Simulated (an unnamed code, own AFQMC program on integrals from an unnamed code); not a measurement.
**Breaking Al3–O4 in C2H6AlBrO, singlet**

```xyz
11

C    -0.8915   -0.1398   -1.4410
C    -0.2779   -0.7212   -0.1686
Al    0.7200    0.4909    0.9807
O     1.4112   -0.0987    2.4158
Br    0.9954    2.6853    0.4673
H    -0.1268    0.2921   -2.1056
H    -1.4326   -0.9053   -2.0207
H    -1.6072    0.6677   -1.2201
H     0.4094   -1.5540   -0.4078
H    -1.0553   -1.1810    0.4694
H     1.9205    0.4071    3.0512
```

Products: C$_{2}$H$_{5}$AlBr (doublet; CH3–CH2–Al–Br) and HO (doublet), each relaxed with PBE0/def2-SVP like the molecule; electronic energies without zero-point terms. Determinants: RHF, UHF and UHF in that order.

Basis def2-SVP. Only valence electrons are correlated. Integrals, coupled cluster, full CI and functionals: unnamed code; the random walks run on the same integrals in our own AFQMC program. The CISD trial takes its coefficients from CCSD amplitudes. Released means that phaseless walkers are propagated on without the constraint, phases kept. ± is one standard error of the sampling. No spin–orbit coupling. The errors of all members are added in quadrature.

No full CI on the walks' own integrals is used here. The released AFQMC energy serves as the reference, which it does only where one determinant dominates, the energy is flat over the last release times and near the phaseless one (40 meV or 2 meV an electron, half that with transition metals). On small molecules, where full CI could be run and the noise was under 10 meV, such values lay within 10 meV of it in 19 cases of 20, a flattering rate, since the rule was set on those same cases; what remains of the bias isn't in the error bar. Each member takes its own surest rung, up to full CI.

The best estimate is CCSD(T) at the basis-set limit (CBS: def2-TZVPP and def2-QZVPP, with their diffuse functions for anions and beside diffuse sets, CCSD(T) itself extrapolated) plus the step from CCSD(T) to AFQMC with the constraint released in def2-SVP. Rows without CBS are in def2-SVP, the functionals in def2-TZVP; B2PLYP and the wave-function rows carry a basis error of their own. Core correlation and relativity beyond core potentials are missing, and ± holds the sampling alone.

Cautions: inner d shell frozen; no relativity below Rb; no spin-orbit coupling; C₂H₆AlBrO (singlet): the released value is read at 0.90 1/Eh with a noise of 13 meV, more than in the cases checked (meV from the phaseless value at times in 1/Eh: -2 ± 9 at 0.21, -8 ± 10 at 0.42, -12 ± 13 at 0.63, 15 ± 13 at 0.90); C₂H₅AlBr (doublet): the released value is read at 0.90 1/Eh (meV from the phaseless value at times in 1/Eh: 2 ± 7 at 0.21, -3 ± 8 at 0.42, -15 ± 8 at 0.63, -4 ± 9 at 0.90); HO (doublet): full CI with its own frozen core.

Best estimate: 559.2 ± 1.5 kJ/mol.

```json
{"level": "HF", "bond energy (kJ/mol)": "409.7", "error against the best estimate (kJ/mol)": "-149.5 ± 1.5"}
{"level": "MP2", "bond energy (kJ/mol)": "553.6", "error against the best estimate (kJ/mol)": "-5.6 ± 1.5"}
{"level": "CCSD", "bond energy (kJ/mol)": "520.4", "error against the best estimate (kJ/mol)": "-38.8 ± 1.5"}
{"level": "CCSD(T)", "bond energy (kJ/mol)": "524.8", "error against the best estimate (kJ/mol)": "-34.3 ± 1.5"}
{"level": "ph-AFQMC/CISD", "bond energy (kJ/mol)": "527.3 ± 1.0", "error against the best estimate (kJ/mol)": "-31.9 ± 1.8"}
{"level": "released AFQMC", "bond energy (kJ/mol)": "525.2 ± 1.5", "error against the best estimate (kJ/mol)": "-34.0"}
{"level": "HF/CBS", "bond energy (kJ/mol)": "410.7", "error against the best estimate (kJ/mol)": "-148.5 ± 1.5"}
{"level": "MP2/CBS", "bond energy (kJ/mol)": "590.1", "error against the best estimate (kJ/mol)": "30.9 ± 1.5"}
{"level": "CCSD(T)/CBS", "bond energy (kJ/mol)": "558.7", "error against the best estimate (kJ/mol)": "-0.4 ± 1.5"}
{"level": "PBE", "bond energy (kJ/mol)": "531.4", "error against the best estimate (kJ/mol)": "-27.8 ± 1.5"}
{"level": "r2SCAN", "bond energy (kJ/mol)": "530.3", "error against the best estimate (kJ/mol)": "-28.9 ± 1.5"}
{"level": "PBE0", "bond energy (kJ/mol)": "523.9", "error against the best estimate (kJ/mol)": "-35.2 ± 1.5"}
{"level": "B3LYP", "bond energy (kJ/mol)": "526.3", "error against the best estimate (kJ/mol)": "-32.8 ± 1.5"}
{"level": "wB97M-V", "bond energy (kJ/mol)": "555.4", "error against the best estimate (kJ/mol)": "-3.7 ± 1.5"}
{"level": "B2PLYP", "bond energy (kJ/mol)": "542.2", "error against the best estimate (kJ/mol)": "-16.9 ± 1.5"}
```

Correlation beyond CCSD(T) changes it by less than twice the noise. Going to the basis-set limit adds 33.9 kJ/mol at CCSD(T). The perturbative (T) step is worth +4.5 kJ/mol.

Best estimates are given only where the step beyond CCSD(T) is under 0.3 eV and no member's determinant is very poor (T1 over 0.05, or 0.07 for open shells, ⟨S²⟩ too high by 0.3, two states mixed), so the hardest cases are missing from such tables.

The functionals ran in a triple-zeta set and keep a basis error of their own, a few kJ/mol for each bond in atomization energies and more for double hybrids, so close places among them and the extrapolated levels can swap.

Each member of a difference takes its own highest rung, so a best estimate needn't equal the limit plus the step of one row. Released energies are given only where the last usable release times agree within the noise; a slower fall can still hide under it.

Run times (inputs of 9 to 11 atoms), on AMD EPYC 7R13 (Zen 3): PBE/def2-SVP in the unnamed code (2 runs), 3.6 to 6 s each on one thread; B3LYP/def2-SVP in the unnamed code (2 runs), 5 to 7.5 s each on one thread; B2PLYP/def2-SVP in the unnamed code (2 runs), 6.5 to 9 s each on one thread; CCSD(T)/def2-SVP in the unnamed code (2 runs), 6 to 12 s each on one NVIDIA H100 GPU, with one thread; wB97M-V/def2-SVP in the unnamed code (2 runs), 21 to 25 s each on one thread. Each time covers all that its run computed. The hosts and some GPUs were shared with other jobs. The unnamed code was a development build.
